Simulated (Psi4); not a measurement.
**UHF/cc-pVDZ run of BH2SO (SMILES O[B]S)**

What is the vertical doublet–quartet gap of BH2SO at UHF/cc-pVDZ? 

The calculation is run with Psi4 1.11.

4 further runs of the same task are left out: 1 that didn't finish, 3 set aside as unsound or not needed.

## (1) The system as given

BH2SO has 5 atoms, charge 0, and is taken as a doublet. As SMILES, `O[B]S`. The coordinates come from a PBE0-D4/def2-TZVP relaxation. This is a higher conformer, about 7 kJ/mol above the lowest found by a separate search.

Bond lengths: O1–B2 1.334 Å, B2–S3 1.785 Å, O1–H4 0.966 Å, S3–H5 1.356 Å. Angles: O1–B2–S3 132.0°, B2–O1–H4 116.7°, B2–S3–H5 99.8°.

## (2) The polarisability at UHF/cc-pVDZ

input.inp reads:

```
memory 1600 mb

molecule {
  0 2
  O     -1.294700    -0.054700    -0.435600
  B     -0.454300     0.825600     0.109700
  S      1.253800     0.694200     0.611100
  H     -0.947100    -0.940000    -0.604700
  H      1.492100    -0.598600     0.278200
  units angstrom
}

set {
  basis     cc-pVDZ
  reference uhf
  scf_type  pk
}

properties('hf', properties=['dipole_polarizabilities'])
```

The run is started by

```
$ psi4 -n 1 input.inp input.out
```

input.out:

```text
[...]
  Running in c1 symmetry.
[...]
  Nuclear repulsion =   80.849772422660863
[...]
  Multiplicity = 2
[...]
  Nalpha       = 16
  Nbeta        = 15
[...]
    Number of basis functions: 56
[...]
   @UHF iter   1:  -498.17807968838468   -5.95936e-01   7.28917e-03 ADIIS/DIIS
[...]
   @UHF iter  10:  -498.26829694703036   -1.46859e-08   4.23400e-07 DIIS
[...]
   @S^2 Observed:                7.552586751E-01
[...]
    Orbital Energies [Eh]
    ---------------------
    Alpha Occupied:
       1A    -91.963230     2A    -20.601964     3A     -8.968473
       4A     -7.679871     5A     -6.649945     6A     -6.648704
       7A     -6.646654     8A     -1.398240     9A     -0.995977
      10A     -0.788514    11A     -0.640309    12A     -0.609176
      13A     -0.567093    14A     -0.478633    15A     -0.397124
      16A     -0.339697
    Alpha Virtual:
      17A      0.135907    18A      0.147986    19A      0.185479
      20A      0.265105    21A      0.326001    22A      0.414128
      23A      0.438027    24A      0.460478    25A      0.543280
[...]
  @UHF Final Energy:  -498.26829694703036
   => Energetics <=
    Nuclear Repulsion Energy =             80.8497724226608625
    One-Electron Energy =                -847.9322803740067229
    Two-Electron Energy =                 268.8142110043154958
    Total Energy =                       -498.2682969470303647
  UHF NO Occupations:
  HONO-2 :   14  A 1.9991673
  HONO-1 :   15  A 1.9986306
[...]
 Multipole Moments:
 ------------------------------------------------------------------------------------
     Multipole            Electronic (a.u.)      Nuclear  (a.u.)        Total (a.u.)
 ------------------------------------------------------------------------------------
 L = 1.  Multiply by 2.5417464519 to convert [e a0] to [Debye]
 Dipole X            :         -0.5383573            0.7379454            0.1995881
 Dipole Y            :          1.6531199           -2.6623430           -1.0092231
 Dipole Z            :          0.3513154           -0.6066986           -0.2553833
 Magnitude           :                                                    1.0599940
[...]
```

Wall time 4.2 s (1 thread of Intel Xeon Platinum 8375C at 2.90GHz (Ice Lake), shared host); peak memory 0.29 GiB.

## (3) The quartet

calc.py reads:

```python
import psi4

psi4.set_memory('1600 MB')
psi4.set_num_threads(1)
psi4.core.set_output_file('run.log', False)

molecule = psi4.geometry("""
0 4
O     -1.294700    -0.054700    -0.435600
B     -0.454300     0.825600     0.109700
S      1.253800     0.694200     0.611100
H     -0.947100    -0.940000    -0.604700
H      1.492100    -0.598600     0.278200
""")

psi4.set_options({
    'basis': 'cc-pVDZ',
    'reference': 'uhf',
    'scf_type': 'pk',
})

e, wfn = psi4.properties("hf", properties=['dipole_polarizabilities'], molecule=molecule, return_wfn=True)
print(f'total energy {e:.8f} hartree = {e * 27.211386:.5f} eV')
```

The run is started by

```
$ python calc.py
```

run.log:

```text
[...]
  Running in c1 symmetry.
[...]
  Nuclear repulsion =   80.849772422660863
[...]
  Multiplicity = 4
[...]
  Nalpha       = 17
  Nbeta        = 14
[...]
    Number of basis functions: 56
[...]
   @UHF iter   1:  -497.93222936860764   -3.50086e-01   8.49633e-03 ADIIS/DIIS
[...]
   @UHF iter  10:  -498.06263075098502   -4.18817e-08   8.12717e-07 DIIS
[...]
   @S^2 Observed:                3.767830433E+00
[...]
    Orbital Energies [Eh]
    ---------------------
    Alpha Occupied:
       1A    -92.078079     2A    -20.534009     3A     -9.080954
       4A     -7.584520     5A     -6.776517     6A     -6.757141
       7A     -6.755829     8A     -1.342918     9A     -1.105723
      10A     -0.738213    11A     -0.672160    12A     -0.609208
      13A     -0.586386    14A     -0.532066    15A     -0.519072
      16A     -0.307160    17A     -0.179403
    Alpha Virtual:
      18A      0.103469    19A      0.200542    20A      0.237035
      21A      0.345303    22A      0.402557    23A      0.443047
      24A      0.463592    25A      0.482121    26A      0.590711
[...]
  @UHF Final Energy:  -498.06263075098502
   => Energetics <=
    Nuclear Repulsion Energy =             80.8497724226608625
    One-Electron Energy =                -847.0289940178793131
    Two-Electron Energy =                 268.1165908442334285
    Total Energy =                       -498.0626307509850221
  UHF NO Occupations:
  HONO-2 :   15  A 1.0000000
  HONO-1 :   16  A 1.0000000
[...]
 Multipole Moments:
 ------------------------------------------------------------------------------------
     Multipole            Electronic (a.u.)      Nuclear  (a.u.)        Total (a.u.)
 ------------------------------------------------------------------------------------
 L = 1.  Multiply by 2.5417464519 to convert [e a0] to [Debye]
 Dipole X            :          1.1248862            0.7379454            1.8628316
 Dipole Y            :          1.5168720           -2.6623430           -1.1454710
 Dipole Z            :          0.8369117           -0.6066986            0.2302131
 Magnitude           :                                                    2.1989187
[...]
```

The script printed:

```text
total energy -498.06263075 hartree = -13552.97450 eV
```

Wall time 4.5 s (1 thread of Intel Xeon Platinum 8375C at 2.90GHz (Ice Lake), shared host); peak memory 0.29 GiB.

## (4) Outcome

Level: UHF/cc-pVDZ.

| quantity | value |
| --- | --- |
| doublet: total energy | -498.26830 Eh |
| doublet: dipole moment | 2.69 D |
| doublet: HOMO energy (highest over α and β) | -9.24 eV |
| doublet: LUMO energy (lowest over α and β) | 2.56 eV |
| doublet: ⟨S²⟩ | 0.755 |
| doublet: mean static polarisability | 29.6 bohr³ |
| quartet: total energy | -498.06263 Eh |
| quartet: dipole moment | 5.59 D |
| quartet: HOMO energy (highest over α and β) | -4.88 eV |
| quartet: LUMO energy (lowest over α and β) | -1.46 eV |
| quartet: ⟨S²⟩ | 3.768 |
| quartet: mean static polarisability | 31.1 bohr³ |
| vertical energy of the quartet above the doublet | 5.596 eV |

What this shows: At this shape the quartet lies 5.60 eV (540 kJ/mol) above the doublet.
